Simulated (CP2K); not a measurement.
# r2SCAN/TZV2P-MOLOPT-SCAN-GTH (core potential) run of SiH3F (SMILES F[SiH3])

What is the energy change on altering one bond length of SiH3F at r2SCAN/TZV2P-MOLOPT-SCAN-GTH (core potential)? 

The results are computed with CP2K 2026.2.

1 further run of the same task is left out (set aside as unsound or not needed).

## (1) Starting point

SiH3F: 5 atoms, total charge 0, spin state singlet. As SMILES, `F[SiH3]`. Geometry: relaxed at PBE0-D4/def2-TZVP.

Bond lengths: F1–Si2 1.600 Å, Si2–H3 1.482 Å, Si2–H4 1.482 Å, Si2–H5 1.482 Å. Angles: F1–Si2–H3 108.3°, F1–Si2–H4 108.3°, F1–Si2–H5 108.3°, H3–Si2–H4 110.6°, H3–Si2–H5 110.6°, H4–Si2–H5 110.6°.

## (2) The energy at r2SCAN/TZV2P-MOLOPT-SCAN-GTH (core potential)

Contents of qs.inp:

```
&GLOBAL
    PROJECT qs
    RUN_TYPE ENERGY
    PRINT_LEVEL MEDIUM
&END

&FORCE_EVAL
    METHOD QS
    &DFT
        BASIS_SET_FILE_NAME BASIS_MOLOPT_UZH
        POTENTIAL_FILE_NAME POTENTIAL_UZH
        CHARGE 0
        MULTIPLICITY 1
        &QS
            METHOD GPW
            EPS_DEFAULT 1.0E-10
        &END
        &MGRID
            CUTOFF 550
            REL_CUTOFF 50
            NGRIDS 4
        &END
        &POISSON
            PERIODIC NONE
            POISSON_SOLVER MULTIPOLE
        &END
        &SCF
            SCF_GUESS ATOMIC
            EPS_SCF 1.0E-06
            MAX_SCF 100
            ADDED_MOS 5
            &DIAGONALIZATION
                ALGORITHM STANDARD
            &END
            &MIXING
                METHOD PULAY_MIXING
                ALPHA 0.2
                NBUFFER 8
            &END
        &END
        &XC
            &XC_FUNCTIONAL
                &MGGA_X_R2SCAN
                &END
                &MGGA_C_R2SCAN
                &END
            &END
        &END
        &PRINT
            &MOMENTS
                PERIODIC F
                REFERENCE COM
                MAX_MOMENT 1
            &END
            &MO ON
                ENERGIES T
                OCCUPATION_NUMBERS T
                NDIGITS 6
                &EACH
                    QS_SCF 0
                &END
                ADD_LAST NUMERIC
            &END
            &HIRSHFELD OFF
            &END
        &END
    &END
    &SUBSYS
        &CELL
            ABC [angstrom] 9.2 9.4 9.3
            PERIODIC NONE
        &END
        &COORD
            F     -1.274600     0.162800     0.858000
            Si     0.043300    -0.019300    -0.030700
            H     -0.367800    -0.192600    -1.443700
            H      0.768600    -1.217900     0.451600
            H      0.880500     1.193400     0.123400
        &END
        &TOPOLOGY
            &CENTER_COORDINATES
            &END
        &END
        &KIND F
            BASIS_SET TZV2P-MOLOPT-SCAN-GTH-q7
            POTENTIAL GTH-SCAN-q7
        &END
        &KIND Si
            BASIS_SET TZV2P-MOLOPT-SCAN-GTH-q4
            POTENTIAL GTH-SCAN-q4
        &END
        &KIND H
            BASIS_SET TZV2P-MOLOPT-SCAN-GTH-q1
            POTENTIAL GTH-SCAN-q1
        &END
    &END
&END
```

Launch:

```
OMP_NUM_THREADS=1 cp2k.psmp qs.inp > qs.out
```

Output:

```text
CP2K| version string:                                       CP2K version 2026.2
 CP2K| Input file name                                                    qs.inp

 GLOBAL| Basis set file name                                    BASIS_MOLOPT_UZH
 GLOBAL| Potential file name                                       POTENTIAL_UZH
 GLOBAL| Coordinate file name                                      __STD_INPUT__
 GLOBAL| Method name                                                        CP2K
 GLOBAL| Project name                                                         qs
 GLOBAL| Run type                                                         ENERGY
 GLOBAL| FFT library                                                       FFTW3
 GLOBAL| Diagonalization library                                       ScaLAPACK
 GLOBAL| Global print level                                               MEDIUM
 GLOBAL| Total number of message passing processes                             1
 GLOBAL| Number of threads for this process                                    1
 GLOBAL| CPU model name                                                  UNKNOWN

 CELL| Volume [angstrom^3]:                                           804.264000
 CELL| Vector a [angstrom]:       9.200     0.000     0.000   |a| =     9.200000
 CELL| Vector b [angstrom]:       0.000     9.400     0.000   |b| =     9.400000
 CELL| Vector c [angstrom]:       0.000     0.000     9.300   |c| =     9.300000
 CELL| Angle (b,c), alpha [degree]:                                    90.000000
 CELL| Angle (a,c), beta  [degree]:                                    90.000000
 CELL| Angle (a,b), gamma [degree]:                                    90.000000
 CELL| Numerically orthorhombic:                                             YES
 CELL| Periodicity                                                          NONE

 GENERATE|  Preliminary Number of Bonds generated:                             0
 GENERATE|  Achieved consistency in connectivity generation.

 PW_GRID| Information for grid number                                          1
 PW_GRID| Cutoff [a.u.]                                                     36.0
 PW_GRID| spherical cutoff:                                                   NO
 PW_GRID|   Bounds   1              0      49                Points:          50
 PW_GRID|   Bounds   2              0      49                Points:          50
 PW_GRID|   Bounds   3              0      49                Points:          50
 PW_GRID| Volume element (a.u.^3)  0.4342E-01     Volume (a.u.^3)      5427.4426
 PW_GRID| Grid span                                                    HALFSPACE

 DFT| Spin restricted Kohn-Sham (RKS) calculation                            RKS
 DFT| Multiplicity                                                             1
 DFT| Number of spin states                                                    1
 DFT| Charge                                                                   0
 DFT| Self-interaction correction (SIC)                                       NO
 DFT| Cutoffs: density                                              1.000000E-10
 DFT|          gradient                                             1.000000E-10
 DFT|          tau                                                  1.000000E-10
 DFT|          cutoff_smoothing_range                               0.000000E+00
 DFT| XC density smoothing                                                  NONE
 DFT| XC derivatives                                                          PW

 FUNCTIONAL| MGGA_X_R2SCAN:
 FUNCTIONAL| {scale=1.000, spin-unpolarized}
 FUNCTIONAL| MGGA_C_R2SCAN:
 FUNCTIONAL| {scale=1.000, spin-unpolarized}

 QS| Method:                                                                 GPW
 QS| Density plane wave grid type                        NON-SPHERICAL FULLSPACE
 QS| Number of grid levels:                                                    4
 QS| Density cutoff [a.u.]:                                                275.0
 QS| Multi grid cutoff [a.u.]: 1) grid level                               275.0
 QS|                           2) grid level                                91.7
 QS|                           3) grid level                                30.6
 QS|                           4) grid level                                10.2
 QS| Grid level progression factor:                                          3.0
 QS| Relative density cutoff [a.u.]:                                        25.0
 QS| Interaction thresholds: eps_pgf_orb:                                1.0E-05
 QS|                         eps_filter_matrix:                          0.0E+00
 QS|                         eps_core_charge:                            1.0E-12
 QS|                         eps_rho_gspace:                             1.0E-10
 QS|                         eps_rho_rspace:                             1.0E-10
 QS|                         eps_gvg_rspace:                             1.0E-05
 QS|                         eps_ppl:                                    1.0E-02
 QS|                         eps_ppnl:                                   1.0E-07

 ATOMIC KIND INFORMATION

  1. Atomic kind: F                                     Number of atoms:       1

     Orbital Basis Set                                  TZV2P-MOLOPT-SCAN-GTH-q7

[... 132 lines left out ...]
  Step     Update method      Time    Convergence         Total energy    Change
[... 1 line left out ...]
  Decoupling Energy:                                              -0.0000008158
[... 1 line left out ...]
  Decoupling Energy:                                              -0.0000000023
[... 1 line left out ...]
  Decoupling Energy:                                               0.0000311955
[... 1 line left out ...]
  Decoupling Energy:                                               0.0000495781
[... 1 line left out ...]
  Decoupling Energy:                                               0.0000580502
[... 1 line left out ...]
  Decoupling Energy:                                               0.0000645410
[... 1 line left out ...]
  Decoupling Energy:                                               0.0000681116
[... 1 line left out ...]
  Decoupling Energy:                                               0.0000699924
[... 1 line left out ...]
  Decoupling Energy:                                               0.0000707626
[... 1 line left out ...]
  Decoupling Energy:                                               0.0000709518
[... 1 line left out ...]
  Decoupling Energy:                                               0.0000710349
[... 1 line left out ...]
  Decoupling Energy:                                               0.0000710626
[... 1 line left out ...]
  Decoupling Energy:                                               0.0000710700
[... 1 line left out ...]
  Decoupling Energy:                                               0.0000710837
[... 1 line left out ...]
  Decoupling Energy:                                               0.0000710838
[... 1 line left out ...]
  Decoupling Energy:                                               0.0000710847
[... 1 line left out ...]
  Decoupling Energy:                                               0.0000710850
[... 1 line left out ...]
  Decoupling Energy:                                               0.0000710851
[... 2 lines left out ...]
  *** SCF run converged in    18 steps ***

  Electronic density on regular grids:        -13.9999999998        0.0000000002
  Core density on regular grids:               13.9999999990       -0.0000000010
  Total charge density on r-space grids:       -0.0000000008
  Total charge density g-space grids:          -0.0000000008

  Overlap energy of the core charge distribution:               0.00000003954366
  Self energy of the core charge distribution:                -79.19540421985968
  Core Hamiltonian energy:                                     21.87199256032711
  Hartree energy:                                              34.32417166836618
  Exchange-correlation energy:                                 -6.96548855173940

  Total energy:                                               -29.96472850336212

 MO| EIGENVALUES AND OCCUPATION NUMBERS
 MO|
 MO|  Index      Eigenvalue [a.u.]        Eigenvalue [eV]             Occupation
 MO|      1              -1.151992             -31.347292               2.000000
 MO|      2              -0.528680             -14.386106               2.000000
 MO|      3              -0.423230             -11.516679               2.000000
[... 8 lines of this table left out ...]
 MO|     12               0.142981               3.890712               0.000000
 MO| Sum:                                                              14.000000
 MO| E(Fermi):           -0.319550 a.u.         -8.695409 eV
 MO| Band gap:            0.302514 a.u.          8.231812 eV

 !-----------------------------------------------------------------------------!
                     Mulliken Population Analysis

 #  Atom  Element  Kind  Atomic population                           Net charge
       1     F        1          7.360926                             -0.360926
       2     Si       2          3.443329                              0.556671
       3     H        3          1.063721                             -0.063721
       4     H        3          1.066482                             -0.066482
       5     H        3          1.065541                             -0.065541
 # Total charge                             14.000000                 -0.000000

 !-----------------------------------------------------------------------------!

 ELECTRIC/MAGNETIC MOMENTS
  Reference Point [Bohr]              8.24643902      8.99281181      9.88984392
  Charges
    Electronic=    -14.00000000    Core=    14.00000000    Total=    -0.00000000
  Dipoles are based on the traditional operator.
  Dipole moment [Debye]
    X=  0.1039025E+01 Y= -0.1439273E+00 Z= -0.7052710E+00  Total=      1.2639997

 ENERGY| Total FORCE_EVAL ( QS ) energy [hartree]            -29.964728503362124

 MEMORY| Estimated peak process memory [MiB]                                1728

 -------------------------------------------------------------------------------
 ----                             MULTIGRID INFO                            ----
 -------------------------------------------------------------------------------
 count for grid        1:          19794          cutoff [a.u.]          275.00
 count for grid        2:          14124          cutoff [a.u.]           91.67
 count for grid        3:          11622          cutoff [a.u.]           30.56
 count for grid        4:           4510          cutoff [a.u.]           10.19
 total gridlevel count  :          50050

 -------------------------------------------------------------------------------
 -                                                                             -
 -                                T I M I N G                                  -
 -                                                                             -
 -------------------------------------------------------------------------------
 SUBROUTINE                       CALLS  ASD         SELF TIME        TOTAL TIME
                                MAXIMUM       AVERAGE  MAXIMUM  AVERAGE  MAXIMUM
 CP2K                                 1  1.0    0.082    0.082   54.824   54.824
 qs_energies                          1  2.0    0.000    0.000   54.106   54.106
 scf_env_do_scf                       1  3.0    0.000    0.000   53.067   53.067
 scf_env_do_scf_inner_loop           18  4.0    0.002    0.002   53.067   53.067
 qs_ks_update_qs_env                 18  5.0    0.000    0.000   40.673   40.673
 rebuild_ks_matrix                   18  6.0    0.000    0.000   40.672   40.672
 qs_ks_build_kohn_sham_matrix        18  7.0    0.002    0.002   40.672   40.672
 qs_vxc_create                       18  8.0    0.000    0.000   31.578   31.578
 xc_vxc_pw_create                    18  9.0    0.207    0.207   31.578   31.578
 fft_wrap_pw1pw2                    496  9.8    0.008    0.008   28.507   28.507
 fft_wrap_pw1pw2_280                274 11.1    2.310    2.310   27.462   27.462
 xc_rho_set_and_dset_create          18 10.0    0.150    0.150   22.741   22.741
 xc_functional_eval                  36 11.0    0.000    0.000   17.843   17.843
 libxc_lda_eval                      36 12.0   17.842   17.842   17.843   17.843
 fft3d_s                            497 11.8   15.938   15.938   15.945   15.945
 -------------------------------------------------------------------------------

 -------------------------------------------------------------------------------
```

Wall time 55 s (1 thread of Arm Neoverse V1, shared host); peak memory 1.7 GiB.

(Part 1 of 2 ends here.)
